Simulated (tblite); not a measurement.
**B2PH7 (SMILES B[PH2+][BH3-]) at GFN2-xTB**

What is the vertical electron affinity of B2PH7 at GFN2-xTB? Input form: a Python script.

Program for the calculation: tblite 0.8.0.

13 further runs of the same task are left out: 13 set aside as unsound or not needed.

## Step 1: The system as given

The species is B2PH7 (10 atoms), meant as a singlet with charge 0. SMILES: `B[PH2+][BH3-]`. Geometry: relaxed at GFN2-xTB.

Bond lengths: B1–P2 1.835 Å, P2–B3 1.948 Å, B1–H4 1.168 Å, B1–H5 1.167 Å, P2–H6 1.383 Å, P2–H7 1.384 Å, B3–H8 1.189 Å, B3–H9 1.192 Å, B3–H10 1.192 Å. Some angles: B1–P2–B3 109.9°, B1–P2–H6 110.2°, B1–P2–H7 110.2°, B3–P2–H6 113.6°, B3–P2–H7 113.9°, P2–B1–H4 119.5°, P2–B1–H5 119.5°, P2–B3–H8 104.5°, P2–B3–H9 104.7°, P2–B3–H10 104.8°.

## Step 2: Energy and gradient at GFN2-xTB

Input file xtb_job.py:

```python
import json
import numpy as np
from tblite.interface import Calculator

symbols = ["B", "P", "B", "H", "H", "H", "H", "H", "H", "H"]
numbers = np.array([5, 15, 5, 1, 1, 1, 1, 1, 1, 1])
positions = np.array([  # bohr
    [-2.527641, 0.609304, -1.891880],
    [0.289506, 1.351286, -0.010091],
    [1.667721, -1.731084, 1.455996],
    [-4.498965, 0.505407, -0.902930],
    [-2.296849, 0.009354, -4.001986],
    [-0.263428, 3.196453, 1.756992],
    [2.007248, 2.701175, -1.446377],
    [3.463207, -1.047192, 2.621277],
    [0.001077, -2.554154, 2.728557],
    [2.158143, -3.040550, -0.309575],
])

calculator = Calculator("GFN2-xTB", numbers, positions, charge=0, uhf=0)
calculator.set("accuracy", 0.1)
calculator.add("spin-polarization", 1.0)
res = calculator.singlepoint()

print(f"Total energy: {res.get('energy') * 2625.4996:.8f} kJ/mol")
eps = np.atleast_2d(res.get("orbital-energies")) * 27.211386
occ = np.atleast_2d(res.get("orbital-occupations"))
filled = occ.sum(axis=0) if eps.shape[0] == 1 else occ[0]
homo = np.nonzero(filled > 0.5)[0].max()
print("  MO   occupation   energy/eV")
for i in range(max(0, homo - 4), min(eps.shape[1], homo + 5)):
    print(f"{i + 1:4d} {filled[i]:10.4f} {eps[0, i]:12.4f}")
mu = res.get("dipole") * 2.541746
print(f"|mu|: {np.linalg.norm(mu):.4f} D, components " + " ".join(f"{c:.4f}" for c in mu))
q = res.get("charges")
g = res.get("gradient")
print("atom     charge      dE/dx        dE/dy        dE/dz   (Eh/bohr)")
for i, s in enumerate(symbols):
    print(f"{s:<2}{i + 1:<3} {q[i]:9.4f} {g[i, 0]:12.7f} {g[i, 1]:12.7f} {g[i, 2]:12.7f}")
print(f"gradient norm {np.linalg.norm(g):.6f} Eh/bohr")
out = {k: np.asarray(res.get(k)).tolist() for k in ("energy", "gradient", "charges", "dipole", "orbital-energies", "orbital-occupations")}
out.update(symbols=symbols, positions=(positions * 0.529177210903).tolist())
json.dump(out, open("results.json", "w"))
```

Started as:

```
$ python xtb_job.py
```

Output:

```text
------------------------------------------------------------
  cycle        total energy    energy error   density error
------------------------------------------------------------
      1     -8.446536291752  -8.5379060E+00   2.4785872E-01
      2     -8.478807202680  -3.2270911E-02   1.6482061E-01
      3     -8.396318554562   8.2488648E-02   1.1643277E-01
      4     -8.526186474589  -1.2986792E-01   3.0706582E-02
      5     -8.534382252329  -8.1957777E-03   2.3749211E-02
      6     -8.534897014518  -5.1476219E-04   6.5246397E-03
      7     -8.534967605141  -7.0590623E-05   2.2109852E-03
      8     -8.534966396113   1.2090284E-06   6.7652536E-04
      9     -8.534969339947  -2.9438343E-06   2.3380881E-04
     10     -8.534969914564  -5.7461665E-07   4.8417503E-05
     11     -8.534969917026  -2.4623343E-09   4.1636476E-05
     12     -8.534969931662  -1.4636161E-08   8.7958314E-06
     13     -8.534969932228  -5.6531846E-10   1.2969964E-06
------------------------------------------------------------

 total:                                   0.010 sec
Total energy: -22408.56014308 kJ/mol
  MO   occupation   energy/eV
   5     1.0000     -12.4566
   6     1.0000     -12.4167
   7     1.0000     -10.8763
   8     1.0000     -10.5031
   9     1.0000     -10.4498
  10     0.0000      -8.1467
  11     0.0000      -4.6497
  12     0.0000      -3.1262
  13     0.0000      -2.2366
|mu|: 3.6360 D, components -1.4929 2.9436 -1.5255
atom     charge      dE/dx        dE/dy        dE/dz   (Eh/bohr)
B 1      0.2340    0.0002309   -0.0000293   -0.0003662
P 2      0.0066    0.0001042   -0.0001631    0.0000881
B 3      0.1551    0.0001103    0.0003254    0.0000056
H 4     -0.0574   -0.0002608    0.0000124    0.0001203
H 5     -0.0572   -0.0000166    0.0000362    0.0002209
H 6      0.0496   -0.0000210   -0.0000110    0.0000415
H 7      0.0498    0.0000298    0.0001125   -0.0000784
H 8     -0.1135   -0.0001220   -0.0000444   -0.0000926
H 9     -0.1335   -0.0001146   -0.0001020    0.0001207
H 10    -0.1335    0.0000597   -0.0001366   -0.0000598
gradient norm 0.000772 Eh/bohr
```

It took 0.18 s on 1 thread of Intel Xeon at 2.70GHz, shared host.

## Step 3: The doublet anion at the same level

Input file job.py:

```python
import json
import numpy as np
from tblite.interface import Calculator
from tblite.interface import symbols_to_numbers

geometry = """
B     -1.337570     0.322430    -1.001140
P      0.153200     0.715070    -0.005340
B      0.882520    -0.916050     0.770480
H     -2.380750     0.267450    -0.477810
H     -1.215440     0.004950    -2.117760
H     -0.139400     1.691490     0.929760
H      1.062190     1.429400    -0.765390
H      1.832650    -0.554150     1.387120
H      0.000570    -1.351600     1.443890
H      1.142040    -1.608990    -0.163820
"""
lines = [l.split() for l in geometry.strip().splitlines()]
symbols = [l[0] for l in lines]
numbers = np.array(symbols_to_numbers(symbols))
positions = np.array([l[1:4] for l in lines], float) / 0.52917721

xtb = Calculator("GFN2-xTB", numbers, positions, charge=-1, uhf=1)
xtb.set("verbosity", 0)
xtb.set("accuracy", 0.1)
xtb.add("spin-polarization", 1.0)
sp = xtb.singlepoint()

print(f"Total energy: {sp.get('energy') * 27.211386:.8f} eV")
eps = np.atleast_2d(sp.get("orbital-energies")) * 27.211386
occ = np.atleast_2d(sp.get("orbital-occupations"))
filled = occ.sum(axis=0) if eps.shape[0] == 1 else occ[0]
homo = np.nonzero(filled > 0.5)[0].max()
print(f"HOMO {eps[0, homo]:.4f} eV")
if homo + 1 < eps.shape[1]:
    print(f"LUMO {eps[0, homo + 1]:.4f} eV, gap {eps[0, homo + 1] - eps[0, homo]:.4f} eV")
mu = sp.get("dipole") * 2.541746
print(f"dipole: {np.linalg.norm(mu):.4f} D, components " + " ".join(f"{c:.4f}" for c in mu))
q = sp.get("charges")
g = sp.get("gradient")
print("atom     charge      dE/dx        dE/dy        dE/dz   (Eh/bohr)")
for i, s in enumerate(symbols):
    print(f"{s:<2}{i + 1:<3} {q[i]:9.4f} {g[i, 0]:12.7f} {g[i, 1]:12.7f} {g[i, 2]:12.7f}")
print(f"gradient norm {np.linalg.norm(g):.6f} Eh/bohr")
out = {k: np.asarray(sp.get(k)).tolist() for k in ("energy", "gradient", "charges", "dipole", "orbital-energies", "orbital-occupations")}
out.update(symbols=symbols, positions=(positions * 0.529177210903).tolist())
json.dump(out, open("results.json", "w"))
```

Started as:

```
$ python job.py
```

Output:

```text
Total energy: -236.85382921 eV
HOMO -0.9932 eV
LUMO 0.6343 eV, gap 1.6275 eV
dipole: 1.6030 D, components 0.7533 1.3787 0.3184
atom     charge      dE/dx        dE/dy        dE/dz   (Eh/bohr)
B 1      0.1107    0.0018570   -0.0108245    0.0024922
P 2     -0.2999    0.0225904    0.0221571    0.0124248
B 3      0.2190   -0.0068845   -0.0145888   -0.0025589
H 4     -0.2056    0.0085535    0.0009382   -0.0068897
H 5     -0.2052   -0.0033950    0.0037930    0.0103157
H 6     -0.0013   -0.0043247   -0.0075481   -0.0071025
H 7     -0.0013   -0.0093170   -0.0064714   -0.0003136
H 8     -0.2115   -0.0093909    0.0078705   -0.0079195
H 9     -0.2024    0.0025191    0.0017925   -0.0035870
H 10    -0.2025   -0.0022078    0.0028816    0.0031384
gradient norm 0.048128 Eh/bohr
```

Run time: 0.23 s. Hardware: 1 thread of Intel Xeon at 2.70GHz, shared host.

## Step 4: Summary of results

At GFN2-xTB:

| quantity | value |
| --- | --- |
| singlet B2PH7: total energy | -8.53497 Eh |
| singlet B2PH7: dipole moment | 3.64 D |
| singlet B2PH7: HOMO energy | -10.45 eV |
| singlet B2PH7: LUMO energy | -8.15 eV |
| singlet B2PH7: HOMO–LUMO gap | 2.30 eV |
| singlet B2PH7: largest force on an atom | 0.022 eV/Å |
| doublet anion: total energy | -8.70422 Eh |
| doublet anion: HOMO energy (as the program lists it) | -0.99 eV |
| doublet anion: LUMO energy (as the program lists it) | 0.63 eV |
| doublet anion: largest force on an atom | 1.748 eV/Å |
| vertical electron affinity (to the doublet anion) | 4.605 eV |

In words: At fixed nuclei the extra electron is bound by 4.61 eV (106 kcal/mol). A minimal valence basis can't be trusted even for the sign of an electron affinity. No empirical shift is applied, and without it xTB methods put this difference several eV too high.
